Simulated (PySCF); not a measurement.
# NH3: NMR shifts at several levels of theory, part 2 of 2

PySCF 2.14.0. Atoms count from 0. The steps go on from the part before.

## Step 8: NMR shieldings: LC-wPBE/cc-pVDZ

Job settings and geometry (Å):

```
{"job": {"kind": "nmr", "xc": "LC-wPBE", "basis": "cc-pVDZ", "pop": false}, "charge": 0, "multiplicity": 1}
N      0.005567     0.002694     0.269341
H      0.924501    -0.196064    -0.106804
H     -0.630350    -0.700539    -0.086466
H     -0.289484     0.898682    -0.098925
```

Level: GIAO LC-wPBE/cc-pVDZ NMR shielding, non-relativistic, gas phase.

Standard output:

```text
coarse grid: 2928 points
cycle   1  E = -56.4967816051  dE = -1.152e-01  |g| = 3.235e-01  |ddm| = 2.969e+00
cycle   2  E = -56.5092983081  dE = -1.252e-02  |g| = 2.349e-01  |ddm| = 7.729e-01
cycle   3  E = -56.5201896954  dE = -1.089e-02  |g| = 2.004e-02  |ddm| = 3.415e-01
cycle   4  E = -56.5202859302  dE = -9.623e-05  |g| = 3.397e-03  |ddm| = 2.937e-02
cycle   5  E = -56.5202906522  dE = -4.722e-06  |g| = 3.328e-04  |ddm| = 1.002e-02
final grid: 27112 points
cycle   6  E = -56.5222573411  dE = -9.129e-06  |g| = 4.224e-03  |ddm| = 2.291e-02
cycle   7  E = -56.5222587202  dE = -1.379e-06  |g| = 3.587e-03  |ddm| = 1.055e-02
cycle   8  E = -56.5222612991  dE = -2.579e-06  |g| = 1.461e-04  |ddm| = 4.998e-03
cycle   9  E = -56.5222613166  dE = -1.743e-08  |g| = 3.236e-05  |ddm| = 4.780e-04
cycle  10  E = -56.5222613181  dE = -1.555e-09  |g| = 8.530e-06  |ddm| = 1.527e-04
cycle  11  E = -56.5222613182  dE = -8.001e-11  |g| = 1.294e-06  |ddm| = 4.016e-05
converged SCF energy = -56.5222613182

GIAO shielding tensors (ppm)
atom      isotropic    diamagn.    paramagn.     s11        s22        s33       span
  0 N      277.459     308.104     -30.645    245.879    293.239    293.258     47.378
  1 H       32.014      30.987       1.027     26.250     27.415     42.377     16.127
  2 H       32.011      30.987       1.024     26.248     27.412     42.372     16.123
  3 H       32.012      30.986       1.026     26.249     27.413     42.373     16.124
```

Wall time 0.5 s (1 thread, shared host).

This run: δ N0 0.0, H1 -0.20 ppm (means over like atoms).

## Step 9: Shielding tensors: HSE06/cc-pVDZ

Job settings and geometry (Å):

```
{"job": {"kind": "nmr", "xc": "HSE06", "basis": "cc-pVDZ", "pop": false}, "charge": 0, "multiplicity": 1}
N      0.005567     0.002694     0.269341
H      0.924501    -0.196064    -0.106804
H     -0.630350    -0.700539    -0.086466
H     -0.289484     0.898682    -0.098925
```

Method: GIAO HSE06/cc-pVDZ NMR shielding, non-relativistic, gas phase.

Standard output:

```text
coarse grid: 2928 points
cycle   1  E = -56.4541563332  dE = -6.172e-02  |g| = 3.943e-01  |ddm| = 3.104e+00
cycle   2  E = -56.4332684921  dE =  2.089e-02  |g| = 5.005e-01  |ddm| = 1.176e+00
cycle   3  E = -56.4881248217  dE = -5.486e-02  |g| = 1.648e-02  |ddm| = 6.815e-01
cycle   4  E = -56.4881861399  dE = -6.132e-05  |g| = 1.786e-03  |ddm| = 2.432e-02
cycle   5  E = -56.4881867912  dE = -6.513e-07  |g| = 2.129e-04  |ddm| = 2.304e-03
final grid: 27112 points
cycle   6  E = -56.4895763658  dE = -5.405e-06  |g| = 5.131e-03  |ddm| = 2.067e-02
cycle   7  E = -56.4895721883  dE =  4.178e-06  |g| = 6.799e-03  |ddm| = 1.617e-02
cycle   8  E = -56.4895819760  dE = -9.788e-06  |g| = 5.852e-05  |ddm| = 9.238e-03
cycle   9  E = -56.4895819768  dE = -7.614e-10  |g| = 1.467e-05  |ddm| = 9.659e-05
converged SCF energy = -56.4895819768

GIAO shielding tensors (ppm)
atom      isotropic    diamagn.    paramagn.     s11        s22        s33       span
  0 N      274.902     307.813     -32.911    241.773    291.456    291.475     49.702
  1 H       32.080      30.926       1.154     26.405     27.494     42.341     15.936
  2 H       32.077      30.926       1.151     26.404     27.491     42.337     15.933
  3 H       32.078      30.925       1.153     26.404     27.491     42.338     15.934
```

Wall time 0.5 s (1 thread, shared host).

In short: δ N0 0.0, H1 -0.33 ppm (means over like atoms).

## Step 10: Shielding tensors: revPBE/cc-pVDZ

Job settings and geometry (Å):

```
{"job": {"kind": "nmr", "xc": "revPBE", "basis": "cc-pVDZ", "pop": false}, "charge": 0, "multiplicity": 1}
N      0.005567     0.002694     0.269341
H      0.924501    -0.196064    -0.106804
H     -0.630350    -0.700539    -0.086466
H     -0.289484     0.898682    -0.098925
```

Level: GIAO revPBE/cc-pVDZ NMR shielding, non-relativistic, gas phase.

Standard output:

```text
coarse grid: 2928 points
cycle   1  E = -56.4842423215  dE = -3.516e-02  |g| = 4.698e-01  |ddm| = 3.252e+00
cycle   2  E = -56.4026994757  dE =  8.154e-02  |g| = 7.567e-01  |ddm| = 1.636e+00
cycle   3  E = -56.5328471256  dE = -1.301e-01  |g| = 2.206e-02  |ddm| = 1.028e+00
cycle   4  E = -56.5329610439  dE = -1.139e-04  |g| = 3.402e-03  |ddm| = 3.408e-02
cycle   5  E = -56.5329635445  dE = -2.501e-06  |g| = 4.721e-04  |ddm| = 4.639e-03
final grid: 27112 points
cycle   6  E = -56.5340331276  dE = -2.092e-06  |g| = 9.154e-03  |ddm| = 3.246e-02
cycle   7  E = -56.5340024102  dE =  3.072e-05  |g| = 1.509e-02  |ddm| = 3.243e-02
cycle   8  E = -56.5340510406  dE = -4.863e-05  |g| = 1.238e-04  |ddm| = 2.029e-02
cycle   9  E = -56.5340510439  dE = -3.330e-09  |g| = 9.989e-06  |ddm| = 1.618e-04
cycle  10  E = -56.5340510439  dE = -2.454e-11  |g| = 1.398e-06  |ddm| = 2.169e-05
converged SCF energy = -56.5340510439

GIAO shielding tensors (ppm)
atom      isotropic    diamagn.    paramagn.     s11        s22        s33       span
  0 N      271.782     306.324     -34.542    237.526    288.900    288.920     51.394
  1 H       32.285      31.017       1.268     26.764     27.936     42.155     15.391
  2 H       32.282      31.018       1.265     26.763     27.933     42.151     15.388
  3 H       32.283      31.016       1.267     26.763     27.934     42.152     15.389
```

Run time: 0.3 s. Hardware: 1 thread, shared host.

Key values: δ N0 0.0, H1 -0.52 ppm (means over like atoms).

## Step 11: Nuclear shieldings: OLYP/cc-pVDZ

Job settings and geometry (Å):

```
{"job": {"kind": "nmr", "xc": "OLYP", "basis": "cc-pVDZ", "pop": false}, "charge": 0, "multiplicity": 1}
N      0.005567     0.002694     0.269341
H      0.924501    -0.196064    -0.106804
H     -0.630350    -0.700539    -0.086466
H     -0.289484     0.898682    -0.098925
```

With the program's defaults for keys left out, this is: GIAO OLYP/cc-pVDZ NMR shielding, non-relativistic, gas phase.

Standard output:

```text
coarse grid: 2928 points
cycle   1  E = -56.4812310935  dE = -3.664e-02  |g| = 4.760e-01  |ddm| = 3.284e+00
cycle   2  E = -56.3960620760  dE =  8.517e-02  |g| = 7.660e-01  |ddm| = 1.711e+00
cycle   3  E = -56.5317404962  dE = -1.357e-01  |g| = 2.184e-02  |ddm| = 1.075e+00
cycle   4  E = -56.5318511224  dE = -1.106e-04  |g| = 3.718e-03  |ddm| = 3.405e-02
cycle   5  E = -56.5318542173  dE = -3.095e-06  |g| = 4.213e-04  |ddm| = 5.303e-03
final grid: 27112 points
cycle   6  E = -56.5309066579  dE = -9.116e-06  |g| = 8.049e-03  |ddm| = 3.349e-02
cycle   7  E = -56.5308835283  dE =  2.313e-05  |g| = 1.313e-02  |ddm| = 2.918e-02
cycle   8  E = -56.5309210114  dE = -3.748e-05  |g| = 2.151e-04  |ddm| = 1.802e-02
cycle   9  E = -56.5309210218  dE = -1.044e-08  |g| = 1.788e-05  |ddm| = 3.215e-04
cycle  10  E = -56.5309210219  dE = -7.535e-11  |g| = 1.464e-06  |ddm| = 2.660e-05
converged SCF energy = -56.5309210219

GIAO shielding tensors (ppm)
atom      isotropic    diamagn.    paramagn.     s11        s22        s33       span
  0 N      272.905     305.102     -32.197    238.469    290.113    290.134     51.665
  1 H       32.235      30.978       1.257     26.686     27.830     42.189     15.503
  2 H       32.232      30.979       1.253     26.685     27.827     42.185     15.500
  3 H       32.233      30.978       1.255     26.685     27.827     42.186     15.501
```

Run time: 0.3 s. Hardware: 1 thread, shared host.

This run: δ N0 0.0, H1 -0.47 ppm (means over like atoms).

## Step 12: Shielding tensors: HCTH407/cc-pVDZ

Job settings and geometry (Å):

```
{"job": {"kind": "nmr", "xc": "HCTH407", "basis": "cc-pVDZ", "pop": false}, "charge": 0, "multiplicity": 1}
N      0.005567     0.002694     0.269341
H      0.924501    -0.196064    -0.106804
H     -0.630350    -0.700539    -0.086466
H     -0.289484     0.898682    -0.098925
```

Level: GIAO HCTH407/cc-pVDZ NMR shielding, non-relativistic, gas phase.

Standard output:

```text
coarse grid: 2928 points
cycle   1  E = -56.5038556525  dE = -3.669e-02  |g| = 4.915e-01  |ddm| = 3.303e+00
cycle   2  E = -56.4209940539  dE =  8.286e-02  |g| = 7.703e-01  |ddm| = 1.715e+00
cycle   3  E = -56.5572531056  dE = -1.363e-01  |g| = 2.115e-02  |ddm| = 1.060e+00
cycle   4  E = -56.5573590836  dE = -1.060e-04  |g| = 3.680e-03  |ddm| = 3.310e-02
cycle   5  E = -56.5573620577  dE = -2.974e-06  |g| = 4.641e-04  |ddm| = 5.085e-03
final grid: 27112 points
cycle   6  E = -56.5572233707  dE = -1.517e-05  |g| = 5.392e-03  |ddm| = 2.943e-02
cycle   7  E = -56.5572136233  dE =  9.747e-06  |g| = 8.650e-03  |ddm| = 1.929e-02
cycle   8  E = -56.5572298173  dE = -1.619e-05  |g| = 1.754e-04  |ddm| = 1.184e-02
cycle   9  E = -56.5572298242  dE = -6.934e-09  |g| = 2.206e-05  |ddm| = 2.932e-04
cycle  10  E = -56.5572298244  dE = -1.106e-10  |g| = 1.709e-06  |ddm| = 3.267e-05
converged SCF energy = -56.5572298244

GIAO shielding tensors (ppm)
atom      isotropic    diamagn.    paramagn.     s11        s22        s33       span
  0 N      272.561     305.924     -33.364    238.603    289.530    289.549     50.947
  1 H       32.170      30.982       1.187     26.608     27.759     42.143     15.536
  2 H       32.167      30.983       1.184     26.607     27.756     42.139     15.532
  3 H       32.168      30.982       1.186     26.607     27.756     42.140     15.533
```

Run time: 0.3 s. Hardware: 1 thread, shared host.

Key values: δ N0 0.0, H1 -0.47 ppm (means over like atoms).

## Step 13: Shielding tensors: wB97X/cc-pVDZ

Job settings and geometry (Å):

```
{"job": {"kind": "nmr", "xc": "wB97X", "basis": "cc-pVDZ", "pop": false}, "charge": 0, "multiplicity": 1}
N      0.005567     0.002694     0.269341
H      0.924501    -0.196064    -0.106804
H     -0.630350    -0.700539    -0.086466
H     -0.289484     0.898682    -0.098925
```

Level: GIAO wB97X/cc-pVDZ NMR shielding, non-relativistic, gas phase.

Standard output:

```text
coarse grid: 2928 points
cycle   1  E = -56.5099696559  dE = -1.113e-01  |g| = 3.185e-01  |ddm| = 2.978e+00
cycle   2  E = -56.5213442800  dE = -1.137e-02  |g| = 2.403e-01  |ddm| = 7.674e-01
cycle   3  E = -56.5329676359  dE = -1.162e-02  |g| = 1.839e-02  |ddm| = 3.512e-01
cycle   4  E = -56.5330491971  dE = -8.156e-05  |g| = 3.198e-03  |ddm| = 2.581e-02
cycle   5  E = -56.5330531618  dE = -3.965e-06  |g| = 2.362e-04  |ddm| = 8.896e-03
final grid: 27112 points
cycle   6  E = -56.5362790674  dE = -1.569e-05  |g| = 3.332e-03  |ddm| = 2.737e-02
cycle   7  E = -56.5362801914  dE = -1.124e-06  |g| = 2.885e-03  |ddm| = 8.545e-03
cycle   8  E = -56.5362818406  dE = -1.649e-06  |g| = 1.688e-04  |ddm| = 4.116e-03
cycle   9  E = -56.5362818666  dE = -2.600e-08  |g| = 3.919e-05  |ddm| = 6.235e-04
cycle  10  E = -56.5362818690  dE = -2.404e-09  |g| = 8.992e-06  |ddm| = 2.079e-04
cycle  11  E = -56.5362818691  dE = -8.887e-11  |g| = 1.144e-06  |ddm| = 4.610e-05
converged SCF energy = -56.5362818691

GIAO shielding tensors (ppm)
atom      isotropic    diamagn.    paramagn.     s11        s22        s33       span
  0 N      275.829     308.045     -32.216    243.899    291.786    291.802     47.904
  1 H       32.096      31.027       1.069     26.384     27.537     42.367     15.983
  2 H       32.094      31.029       1.065     26.383     27.535     42.363     15.980
  3 H       32.094      31.027       1.067     26.383     27.535     42.364     15.980
```

Wall time 0.3 s (1 thread, shared host).

In short: δ N0 0.0, H1 -0.23 ppm (means over like atoms).

## Step 14: Run by run: NMR shifts

Isotropic shieldings (ppm), means over like atoms, with basis size and wall time:

| run | H1 | N0 | functions | time |
| --- | --- | --- | --- | --- |
| mPW1PW91/cc-pVDZ | 32.09 | 274.0 | 29 | 0.3 s |
| WP04/cc-pVDZ | 32.06 | 260.0 | 29 | 0.3 s |
| B97-2/cc-pVDZ | 32.16 | 272.6 | 29 | 0.3 s |
| BHandHLYP/cc-pVDZ | 32.02 | 275.4 | 29 | 0.3 s |
| CAM-B3LYP/cc-pVDZ | 32.01 | 276.8 | 29 | 0.3 s |
| wB97X-D/cc-pVDZ | 32.10 | 273.5 | 29 | 0.3 s |
| LC-wPBE/cc-pVDZ | 32.01 | 277.5 | 29 | 0.5 s |
| HSE06/cc-pVDZ | 32.08 | 274.9 | 29 | 0.5 s |
| revPBE/cc-pVDZ | 32.28 | 271.8 | 29 | 0.3 s |
| OLYP/cc-pVDZ | 32.23 | 272.9 | 29 | 0.3 s |
| HCTH407/cc-pVDZ | 32.17 | 272.6 | 29 | 0.3 s |
| wB97X/cc-pVDZ | 32.09 | 275.8 | 29 | 0.3 s |

## Step 15: Results

The summary covers parts 1 to 2.

| quantity | value |
| --- | --- |
| ¹H shifts against TMS (mPW1PW91/cc-pVDZ, means over atoms taken as alike) | -0.30 ppm |
| shieldings of N (mPW1PW91/cc-pVDZ) | N0 274.0 ppm |
| range of the shielding of N0 | 260.0 to 277.5 ppm |

**Reading.** Single values in the summary come from the first run of each kind that ended normally (mPW1PW91/cc-pVDZ), which need not be the best level. At mPW1PW91/cc-pVDZ: Shielding is most anisotropic at N0 (span 49 ppm, paramagnetic term -34 ppm). Across the 12 runs the shielding of N0 moves most, between 260.0 (WP04/cc-pVDZ) and 277.5 ppm (LC-wPBE/cc-pVDZ).
